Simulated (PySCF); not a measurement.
Below is a simulated gas-phase C 1s photoelectron spectrum of `FC1CC1`.

Every computed line was given a Gaussian of 0.7 eV full width at half maximum and an area set by the number of equivalent atoms; the highest printed point is 100. Method used: PySCF 2.14.0, delta-SCF UKS SCAN, pcX-2 on the ionised atom, pcseg-1 elsewhere, spin-free X2C.

binding energy (eV), intensity and a bar:
```
    290.0          0 
    290.1          1 
    290.2          2 
    290.3          4 #
    290.4         10 ###
    290.5         19 ######
    290.6         33 ##########
    290.7         52 ################
    290.8         72 ######################
    290.9         90 ###########################
    291.0        100 ##############################
    291.1         99 ##############################
    291.2         88 ##########################
    291.3         69 #####################
    291.4         49 ###############
    291.5         31 #########
    291.6         17 #####
    291.7          9 ###
    291.8          4 #
    291.9          2 
    292.0          1 
    292.1          0 
    292.2          1 
    292.3          1 
    292.4          3 #
    292.5          6 ##
    292.6         11 ###
    292.7         19 ######
    292.8         29 #########
    292.9         39 ############
    293.0         47 ##############
    293.1         50 ###############
    293.2         48 ##############
    293.3         41 ############
    293.4         32 #########
    293.5         22 ######
    293.6         13 ####
    293.7          7 ##
    293.8          4 #
    293.9          2 
    294.0          1 
    294.1          0
```

**Question.** How many maxima does the curve show, and how many computed lines lie under it?

**Answer.** The curve has 2 maxima (at 291.0 and 293.1 eV). Under it lie 2 lines from 2 inequivalent carbon sites.

**Question.** Decompose the envelope and assign each component. Numbering: `[F:1][CH:2]1[CH2:3][CH2:4]1`.

**Answer.** 
```
position (eV)  relative area  line  atoms                 environment
       291.04              2  C 1s  C3/C4  three-membered-ring carbon
       293.11              1  C 1s     C2              sp3 C–F carbon
```

**Question.** What are the centre and the root-mean-square width of the whole band?

**Answer.** The area-weighted mean of the lines is 291.73 eV. Their own spread about it is 0.98 eV (rms) and each Gaussian has σ = 0.7/2.355 = 0.30 eV; the variances add, which gives 1.02 eV.

The listed C 1s values span 2.07 eV, from C3/C4 (bonded to 2 C and 2 H) to C2 (bonded to F, 2 C and H).

Shake-up satellites, vibrational structure and lifetime widths aren't simulated. The first atom of each set that the bonding makes equivalent was ionised and stands for the set. Geometry: PBE0-D3(BJ)/def2-SVP; no solvent, vibrations or thermal averaging.

The PySCF run behind this (9 atoms in its input) took 12 s (wall time) on one thread (processor not recorded).
